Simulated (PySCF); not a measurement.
Predicted microwave data (PBE0/def2-SVPD in PySCF (dipole) on a GFN2-xTB geometry, gas phase) for one isomer of C6H10:

| Quantity | Value |
| --- | --- |
| Rotational constants | A = 7828, B = 1956, C = 1596 MHz |
| Dipole components | \|μa\| = 0.86 D, \|μb\| = 0.21 D, \|μc\| = 0.00 D |
| Inertial defect | -6.23 u·Å² |
| κ | -0.88 |

Task: Which candidate fits, each taken in the one conformer that was computed?
A. `[CH3:1][CH:2]=[C:3]=[CH:4][CH2:5][CH3:6]` with C3–C4–C5–C6 118° (2,3-hexadiene)
B. `[CH2:1]=[CH:2][CH:3]=[C:4]([CH3:5])[CH3:6]` with C1–C2–C3–C4 180° (4-methyl-1,3-pentadiene)
C. `[CH2:1]=[C:2]=[CH:3][CH:4]([CH3:5])[CH3:6]` with C2–C3–C4–C5 119°
D. `[CH2:1]=[C:2]([CH3:3])[C:4](=[CH2:5])[CH3:6]` with C1–C2–C4–C5 180°

Result: B. It is C=CC=C(C)C, an asymmetric top, point group Cs. The candidates at the same level (rigid rotor, commonest isotopes):

```json
{"SMILES": "C=C=CC(C)C", "A (MHz)": "7207", "B (MHz)": "1914", "C (MHz)": "1658", "μa (D)": "0.43", "μb (D)": "0.00", "μc (D)": "0.15", "Δ (u·Å²)": "-29.33", "point group": "Cs", "rotor": "near-prolate asymmetric top"}
{"SMILES": "C=CC=C(C)C", "A (MHz)": "7828", "B (MHz)": "1956", "C (MHz)": "1596", "μa (D)": "0.86", "μb (D)": "0.21", "μc (D)": "0.00", "Δ (u·Å²)": "-6.23", "point group": "Cs", "rotor": "asymmetric top"}
{"SMILES": "CC=C=CCC", "A (MHz)": "13001", "B (MHz)": "1357", "C (MHz)": "1338", "μa (D)": "0.00", "μb (D)": "0.22", "μc (D)": "0.15", "Δ (u·Å²)": "-33.57", "point group": "C1", "rotor": "near-prolate asymmetric top"}
{"SMILES": "C=C(C)C(=C)C", "A (MHz)": "4960", "B (MHz)": "3329", "C (MHz)": "2043", "μa (D)": "0.00", "μb (D)": "0.00", "μc (D)": "0.00", "Δ (u·Å²)": "-6.28", "point group": "C2h", "rotor": "asymmetric top"}
```

`C=C(C)C(=C)C` has B 70 % too high; `CC=C=CCC` has A 66 % too high; `C=C=CC(C)C` has A 8 % too low. In the right answer the mirror of this Cs structure is the ab plane, so μc vanishes by symmetry. No structure here is proved a minimum.

Timing: 4 timed runs behind this (TDDFT PBE0/def2-SVPD; inputs of 16 atoms) needed 18 to 48 s of wall time each, on one thread of various Arm Neoverse processors (where recorded). Some hosts were shared with other jobs.
